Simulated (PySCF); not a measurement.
Constitutional and geometric isomers with formula C3H6O. All species are isolated molecules in the gas phase. One relaxed conformer stands for each flexible species; it need not be the lowest. Strings in code marks are SMILES.

These are PBE-D3(BJ)/def2-TZVP // B3LYP-D3(BJ)/def2-TZVP run with PySCF values and carry that method's errors. All candidates: neutral, multiplicity 1. 

The HOMO–LUMO gap comes out as 5.13 eV. The HOMO comes out as -5.13 eV.

Say which member has these values.
A) `CCC=O` (C–C–C–O torsion 124°)
B) `CC(C)=O`
C) `C=C(C)O` (C–C–O–H torsion 0°)
D) `C/C=C\O` (C–C–O–H torsion 180°)

D, `C/C=C\O` (C–C–O–H torsion 180°). The others give `C=C(C)O` (C–C–O–H torsion 0°): 5.27 eV, -5.40 eV; `CCC=O` (C–C–C–O torsion 124°): 3.88 eV, -5.79 eV; `CC(C)=O`: 4.07 eV, -5.60 eV
